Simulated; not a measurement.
System: tetradymite Sb₂Te₃. Method: r²SCAN+rVV10 (plane waves, PAW).

Rigid layers of the crystal as relaxed at this level are moved apart or together:

```
run  layer repeat (Å)  energy against free layers (meV/Å²)  gap on the mesh (eV)
---  ----------------  -----------------------------------  --------------------
1              9.8533                               -16.83                 0.000
2              10.003                               -18.97                 0.000
3              10.153                               -20.08                 0.165
4              10.353                               -20.39                 0.305
5              10.653                               -19.25                 0.497
6              11.153                               -15.45                 0.681
7              12.153                                -8.18                 0.783
8              14.153                                -2.45                 0.864
```

The lowest energy of these points lies at a layer repeat of 10.35 Å.

Spin–orbit coupling is not included.
